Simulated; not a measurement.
One start relaxed at several levels (unnamed code in def2-TZVPD; correlated levels with the program's default frozen cores; PBE unrestricted, r2SCAN unrestricted, B3LYP (VWN5) unrestricted, PBE0 unrestricted, CCSD(T) unrestricted): [HO]−, multiplicity 1.

```xyz
2

O      0.0460    -0.0644    -0.4832
H     -0.0460     0.0644     0.4832
```
Charge -1, spin multiplicity 1.

CCSD(T) started from a stationary point reached with PBE0/def2-TZVPD. Bonds are judged by distance (1.2 times the sum of covalent radii, 1.32 for bridging hydrogen, 1.5 where pieces are held stiffly; atoms across a flat four-ring of two O, N, S or halogen bridges, and doubly bridged s-block atoms, are not joined).

```csv
level,first stationary point,lowering from it (kcal/mol),final structure,point group,O–H bonds (Å),lowest mode (cm⁻¹),"rough cost (core-s, shared machine)"
PBE,minimum,0.0,same bonds,C∞v,0.976,3647,7
r2SCAN,minimum,0.0,same bonds,C∞v,0.967,3737,10
B3LYP (VWN5),minimum,0.0,same bonds,C∞v,0.967,3735,8
PBE0,minimum,0.0,same bonds,C∞v,0.963,3808,8
CCSD(T),minimum,0.0,same bonds,C∞v,0.972,3692,90 (from a pre-relaxed start)
```

No other multiplicity that converged ends lower.
PBE, r2SCAN, B3LYP (VWN5), PBE0: At the end point <S²> = 0.00.
CCSD(T): At the end point <S²> of the reference = 0.00.
CCSD(T): The T1 diagnostic is 0.025, a warning sign for a single-reference method.
